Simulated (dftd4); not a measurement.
C2H6OS, charge -1, doublet, at the geometry of the source list (a state made from the parent by changing its charge; the spin is typed, not shown lowest); dftd4 with D4 for bp86.

The dftd4 input:
```
$ dftd4 mol.xyz --func bp86 --charge -1 --json dftd4.json --noedisp --property

# file mol.xyz
10

C     -1.28830000     0.15540000    -0.46690000
S     -0.07740000    -1.06060000     0.22600000
C      1.37230000     0.08370000     0.10760000
O     -0.38780000    -1.16770000     1.65000000
H     -2.27000000    -0.30610000    -0.43540000
H     -1.01340000     0.37560000    -1.49180000
H     -1.28760000     1.05350000     0.14070000
H      1.16740000     0.98730000     0.67080000
H      2.22850000    -0.42740000     0.53590000
H      1.55620000     0.30630000    -0.93700000
```

Problem. Write the output that dftd4 gives for this input, abridged.

Solution. 
```
                    ____  _____ _____     ____  _  _
      -------------|  _ \|  ___|_   _|---|  _ \| || |------------
     |             | | | | |_    | | ___ | | | | || |_           |
     |             | |_| |  _|   | ||___|| |_| |__   _|          |
     |             |____/|_|     |_|     |____/   |_|            |
     |             ===================================           |
     |            E. Caldeweyher, S. Ehlert & S. Grimme          |
     |          Mulliken Center for Theoretical Chemistry        |
     |                    University of Bonn                     |
      -----------------------------------------------------------

Rational (Becke-Johnson) damping: bp86-D4-ATM
---------------------
  s6         1.0000
  s8         3.3550
  s9         1.0000
  a1         0.4365
  a2         4.9241
 alp        16.0000
--------------------

Atomic data, radii in Ångström:
------------------------------------------------------
   Z          R(cov)      r4/r2   hardness         EN
------------------------------------------------------
   6 C        1.0000     1.6431     0.4220     2.5500
  16 S        1.3600     2.1385     0.3892     2.5800
   8 O        0.8400     1.3725     0.5869     3.4400
   1 H        0.4267     1.0622     0.4726     2.2000
------------------------------------------------------

Atomic reference systems (in atomic units):
----------------------------------------------------------------------------
   Z        #      CN     q+Z       C6(AA)   #      CN     q+Z       C6(AA)
----------------------------------------------------------------------------
   6 C      1  0.0000  6.0000      49.3833   2  0.9189  5.8288      52.1688
            3  1.9079  5.8579      35.6972   4  2.8312  5.7775      35.8445
            5  3.7487  5.7435      28.6317   6  2.9183  5.8956      32.2504
            7  0.8556  6.2103      25.6194
  16 S      1  0.0000 16.0000     134.5983   2  0.9220 15.8373     145.7512
            3  1.8445 15.7622     148.5324
   8 O      1  0.0000  8.0000      15.5711   2  0.8042  7.6453      20.8489
            3  1.6112  7.4012      24.8631   4  0.9798  8.0000      14.9880
   1 H      1  0.0000  1.0000       7.6362   2  0.8942  1.0000       3.0374
----------------------------------------------------------------------------

Atomic properties (in atomic units):
----------------------------------------------------------------------------
     #    Z              CN          q      C6(AA)        C8(AA)   alpha(0)
----------------------------------------------------------------------------
     1    6 C        3.7412    -0.2949     29.8040      861.9848     7.8817
     2   16 S        2.7913    -0.0295    139.7122     6844.6675    19.9289
     3    6 C        3.7412    -0.2949     29.8041      861.9868     7.8817
     4    8 O        0.8595    -0.5607     25.0894      506.3172     6.7211
     5    1 H        0.9252     0.0284      2.6089       31.5377     2.5259
     6    1 H        0.9253     0.0177      2.7685       33.4668     2.6020
     7    1 H        0.9252     0.0439      2.3977       28.9844     2.4215
     8    1 H        0.9252     0.0439      2.3977       28.9839     2.4215
     9    1 H        0.9252     0.0284      2.6090       31.5381     2.5259
    10    1 H        0.9253     0.0177      2.7686       33.4674     2.6020
----------------------------------------------------------------------------

Molecular properties (in atomic units):
----------------------------------------
 molecular C6                1389.0381
 molecular C8               38733.6122
----------------------------------------

Dispersion energy:      -1.0677932989112E-02 Eh

[Info] JSON dump of results written to 'dftd4.json'
```
